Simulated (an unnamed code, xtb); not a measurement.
Dimer: HCl (SMILES Cl) (first 2 atoms) with HCl (SMILES Cl); geometry from B3LYP-D3(BJ)/def2-TZVP.
(charge 0, multiplicity 1):
| atom | x (Å) | y (Å) | z (Å) |
|---|---|---|---|
| Cl | -0.1630 | 0.3794 | -0.1016 |
| H | 0.9635 | -0.2287 | -0.1961 |
| Cl | 0.3786 | 0.1371 | 3.5999 |
| H | 0.0056 | 0.3224 | 2.3810 |

Counterpoise-corrected where a basis set is named; no monomer relaxation.

Cores are frozen in the correlated methods.

Codes used: unnamed code (Gaussian orbitals); xtb for the GFN methods. Each number belongs to the level named beside it.

Q: Predict the interaction energy from CCSD(T)/aug-cc-pV(T+d)Z.

A: -76 meV

Q: What is the computed interaction energy (SVWN5/def2-TZVPPD)?

A: -171 meV

Q: Estimate the interaction energy that GFN-FF returns for this input.

A: -143 meV

The unnamed code is a quantum-chemistry and plane-wave program.
